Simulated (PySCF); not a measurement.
NICS in isomers of C4H7P.

NICS is the negative of the GIAO shielding at a point without a nucleus: at the ring centre (0) and 1 Å above and below it (1); zz is the component along the ring normal. Level: GIAO PBE0/pcSseg-1 (PySCF, non-relativistic, gas phase) on the GFN2-xTB geometries, one conformer each. Atom numbers follow the mapped SMILES.

Task: Order these rings by mean NICS(1)zz, lowest (most negative) first (ppm).
A. ring C3–C4–C5 in `[CH2:1]=[P:2][CH:3]1[CH2:4][CH2:5]1`
B. ring C3–C4–P5 in `[CH3:1][CH2:2][C:3]1=[CH:4][PH:5]1`
C. ring C2–C3–P4 in `[CH3:1][C:2]1=[CH:3][P:4]1[CH3:5]`
D. ring C1–C2–C3–P4–C5 in `[CH:1]1=[CH:2][CH2:3][PH:4][CH2:5]1`
E. ring P3–C4–C5 in `[CH3:1][CH2:2][P:3]1[CH:4]=[CH:5]1`

Result: A (-23.2), E (-18.9), C (-17.1), B (-15.9), D (-4.0).

```tsv
SMILES	ring	NICS(0)	NICS(1)	NICS(1)zz	HOMA	rms pucker (Å)	ring atoms with four or more neighbours
C=PC1CC1	3-membered carbocycle; formal bonds all single	-42.9	-8.2	-23.2	–	0.00	3
CCP1C=C1	3-membered ring with P; formal bonds 1 double, 2 single	-25.4	-8.5	-18.9	-1.07	0.00	0
CC1=CP1C	3-membered ring with P; formal bonds 1 double, 2 single	-25.7	-7.6	-17.1	-1.12	0.00	0
CCC1=CP1	3-membered ring with P; formal bonds 1 double, 2 single	-26.6	-7.6	-15.9	-1.24	0.00	0
C1=CCPC1	5-membered ring with P; formal bonds 1 double, 4 single	-3.6	-3.8	-4.0	–	0.11	2
```

NICS(0) gives another order. The isotropic NICS(1) gives another order. HOMA uses Krygowski's 1993 parameters; it is left out where a ring has a four-coordinate atom, a triple bond, no multiple bond or a kind of bond without parameters. NICS(1) and NICS(1)zz are means over the two faces.

Cost: 5 timed runs behind this (PBE0/pcSseg-1 NMR shielding; inputs of 12 atoms) took 7.6 to 14 s of wall time each (median 10 s), on one thread of Arm Neoverse V1 (where recorded). Some hosts were shared with other jobs, which can slow a run.
